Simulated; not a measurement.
**Molecular dynamics of CH₅O₂, charge +1**

The input (input.yaml):

```yaml
crystal:
  periodic: [false, false, false]
  atoms:
    - { symbol: O, position_ang: [-1.201542, 0.686714, -0.016023] }
    - { symbol: C, position_ang: [0.355404, 0.325256, -0.293614] }
    - { symbol: O, position_ang: [0.551955, -0.807599, 0.694909] }
    - { symbol: H, position_ang: [-1.652478, 0.836121, -0.886165] }
    - { symbol: H, position_ang: [0.370514, -0.160068, -1.290494] }
    - { symbol: H, position_ang: [-0.377187, 1.441984, 0.123498] }
    - { symbol: H, position_ang: [1.287453, -0.590566, 1.317556] }
    - { symbol: H, position_ang: [0.665882, -1.731843, 0.350335] }
total_charge: 1
basis:
  gaussian: { orbitals: cc-pVDZ }
hamiltonian:
  xc: pbe
md:
  timestep: 0.5
  n_steps: 200
  ensemble: nve
  temperature: 100.0
  initial_velocities: maxwell_boltzmann
  seed: 10435
```

Run as:

```bash
$ dft run input.yaml --threads 1 --pin off --max-ram 2048MiB --backend cpu --events-out ev --progress --plain --runs-dir out
```

It starts at the highest image of a converged band. Of that band: Neighbouring images differ by up to 1.7 eV, so the band resolves the path poorly. A vibrational analysis at the climbing image gives one clearly imaginary mode, 1356i cm⁻¹: a first-order saddle point.

Output, in part (one step line in 7, the closing report, with atoms numbered from 0):

```
md step     0: t =     0.00 fs  T =   100.0 K  F+E_penalty+E_count = -5195.02602868 eV  E_kin = 0.077556 eV  conserved = -5194.94847268 eV  (26 SCF iters)
md step     7: t =     3.50 fs  T =    58.7 K  F+E_penalty+E_count = -5194.99367469 eV  E_kin = 0.045551 eV  conserved = -5194.94812363 eV  (30 SCF iters)
md step    14: t =     7.00 fs  T =    68.6 K  F+E_penalty+E_count = -5195.00122277 eV  E_kin = 0.053212 eV  conserved = -5194.94801095 eV  (30 SCF iters)
md step    21: t =    10.50 fs  T =   184.8 K  F+E_penalty+E_count = -5195.09146091 eV  E_kin = 0.143296 eV  conserved = -5194.94816469 eV  (29 SCF iters)
md step    28: t =    14.00 fs  T =   416.1 K  F+E_penalty+E_count = -5195.27097901 eV  E_kin = 0.322744 eV  conserved = -5194.94823534 eV  (29 SCF iters)
md step    35: t =    17.50 fs  T =   693.3 K  F+E_penalty+E_count = -5195.48654063 eV  E_kin = 0.537693 eV  conserved = -5194.94884809 eV  (29 SCF iters)
md step    42: t =    21.00 fs  T =   679.6 K  F+E_penalty+E_count = -5195.47566746 eV  E_kin = 0.527071 eV  conserved = -5194.94859617 eV  (29 SCF iters)
md step    49: t =    24.50 fs  T =   485.0 K  F+E_penalty+E_count = -5195.32451071 eV  E_kin = 0.376152 eV  conserved = -5194.94835849 eV  (29 SCF iters)
md step    56: t =    28.00 fs  T =   304.1 K  F+E_penalty+E_count = -5195.18427298 eV  E_kin = 0.235823 eV  conserved = -5194.94844998 eV  (29 SCF iters)
md step    63: t =    31.50 fs  T =   221.4 K  F+E_penalty+E_count = -5195.11991760 eV  E_kin = 0.171693 eV  conserved = -5194.94822413 eV  (30 SCF iters)
md step    70: t =    35.00 fs  T =   240.6 K  F+E_penalty+E_count = -5195.13457716 eV  E_kin = 0.186623 eV  conserved = -5194.94795465 eV  (30 SCF iters)
md step    77: t =    38.50 fs  T =   370.3 K  F+E_penalty+E_count = -5195.23558411 eV  E_kin = 0.287191 eV  conserved = -5194.94839344 eV  (29 SCF iters)
md step    84: t =    42.00 fs  T =   491.4 K  F+E_penalty+E_count = -5195.32972271 eV  E_kin = 0.381086 eV  conserved = -5194.94863719 eV  (29 SCF iters)
md step    91: t =    45.50 fs  T =   507.1 K  F+E_penalty+E_count = -5195.34162807 eV  E_kin = 0.393294 eV  conserved = -5194.94833391 eV  (26 SCF iters)
md step    98: t =    49.00 fs  T =   466.3 K  F+E_penalty+E_count = -5195.30987827 eV  E_kin = 0.361619 eV  conserved = -5194.94825932 eV  (28 SCF iters)
md step   105: t =    52.50 fs  T =   423.2 K  F+E_penalty+E_count = -5195.27665887 eV  E_kin = 0.328212 eV  conserved = -5194.94844733 eV  (29 SCF iters)
md step   112: t =    56.00 fs  T =   389.3 K  F+E_penalty+E_count = -5195.25028764 eV  E_kin = 0.301958 eV  conserved = -5194.94832939 eV  (28 SCF iters)
md step   119: t =    59.50 fs  T =   436.9 K  F+E_penalty+E_count = -5195.28724350 eV  E_kin = 0.338858 eV  conserved = -5194.94838564 eV  (28 SCF iters)
md step   126: t =    63.00 fs  T =   462.0 K  F+E_penalty+E_count = -5195.30721646 eV  E_kin = 0.358336 eV  conserved = -5194.94888002 eV  (29 SCF iters)
md step   133: t =    66.50 fs  T =   279.2 K  F+E_penalty+E_count = -5195.16463875 eV  E_kin = 0.216573 eV  conserved = -5194.94806610 eV  (30 SCF iters)
md step   140: t =    70.00 fs  T =   297.8 K  F+E_penalty+E_count = -5195.17909082 eV  E_kin = 0.230985 eV  conserved = -5194.94810547 eV  (29 SCF iters)
md step   147: t =    73.50 fs  T =   479.0 K  F+E_penalty+E_count = -5195.32020952 eV  E_kin = 0.371459 eV  conserved = -5194.94875010 eV  (26 SCF iters)
md step   154: t =    77.00 fs  T =   538.2 K  F+E_penalty+E_count = -5195.36612487 eV  E_kin = 0.417438 eV  conserved = -5194.94868708 eV  (28 SCF iters)
md step   161: t =    80.50 fs  T =   495.9 K  F+E_penalty+E_count = -5195.33282742 eV  E_kin = 0.384589 eV  conserved = -5194.94823845 eV  (29 SCF iters)
md step   168: t =    84.00 fs  T =   422.7 K  F+E_penalty+E_count = -5195.27603332 eV  E_kin = 0.327799 eV  conserved = -5194.94823453 eV  (29 SCF iters)
md step   175: t =    87.50 fs  T =   276.2 K  F+E_penalty+E_count = -5195.16259300 eV  E_kin = 0.214222 eV  conserved = -5194.94837070 eV  (29 SCF iters)
md step   182: t =    91.00 fs  T =   200.9 K  F+E_penalty+E_count = -5195.10429005 eV  E_kin = 0.155795 eV  conserved = -5194.94849522 eV  (29 SCF iters)
md step   189: t =    94.50 fs  T =   197.8 K  F+E_penalty+E_count = -5195.10154427 eV  E_kin = 0.153425 eV  conserved = -5194.94811939 eV  (28 SCF iters)
md step   196: t =    98.00 fs  T =   266.5 K  F+E_penalty+E_count = -5195.15476335 eV  E_kin = 0.206703 eV  conserved = -5194.94806033 eV  (29 SCF iters)
md step   200: t =   100.00 fs  T =   345.0 K  F+E_penalty+E_count = -5195.21596652 eV  E_kin = 0.267595 eV  conserved = -5194.94837160 eV  (26 SCF iters)
Total energy: -5195.21599445 eV, -190.9206663522 hartree
Atom 0 at    -1.173330     0.753793    -0.075007 Å, force    -0.022861    -0.101857    -0.297604 eV/Å
Atom 1 at     0.472592     0.349255    -0.358403 Å, force    -0.761808    -0.498629     0.261082 eV/Å
Atom 2 at     0.540108    -0.859616     0.710284 Å, force    -0.174004     0.594925    -0.324173 eV/Å
Atom 3 at    -2.108156     0.523600    -0.383007 Å, force     0.964343    -0.012130     0.122392 eV/Å
Atom 4 at     0.363422    -0.279886    -1.299551 Å, force    -0.268117     0.270118     0.276973 eV/Å
Atom 5 at    -1.187674     1.369192     0.687594 Å, force    -0.162884     0.125385    -0.193143 eV/Å
Atom 6 at     0.984063    -0.502705     1.509693 Å, force     0.233700    -0.516120     0.047967 eV/Å
Atom 7 at     0.586407    -1.839615     0.564177 Å, force     0.191632     0.138308     0.106504 eV/Å
Dipole moment:    -0.332932    -0.467554     0.357628 e Å
```

The run went to its last step. The conserved energy stayed within 0.065 meV per atom of its start (net change 0.013 meV per atom), so the integration is sound. The system heated up, since it started high on the potential surface and ran downhill. A run of 0.1 ps of so small a system gives no equilibrium averages. The orbitals stay closed-shell, which can raise the energy where a bond breaks towards radicals; this wasn't checked here. Limits of this set-up: the dipole of an ion depends on the origin.

The step under study would form O1–H6 and break C2–H6. These pairs go: O1–H6 1.13 → 0.98 Å, C2–H6 1.40 → 2.21 Å. In the last frame they stand as after the step (other bonds may differ from the relaxed reactants and products). It ends as one piece, CH5O2 (total charge +1). Pairs count as bonded within 1.25 times the sum of covalent radii (0.12 Å more for H–H).

Last frame:

```xyz
8
Properties=species:S:1:pos:R:3
O -1.173 0.754 -0.075
C 0.473 0.349 -0.358
O 0.540 -0.860 0.710
H -2.108 0.524 -0.383
H 0.363 -0.280 -1.300
H -1.188 1.369 0.688
H 0.984 -0.503 1.510
H 0.586 -1.840 0.564
```

Run time: 3.8 min on 1 thread of Arm Neoverse V2 (shared host), peak memory 0.24 GiB.
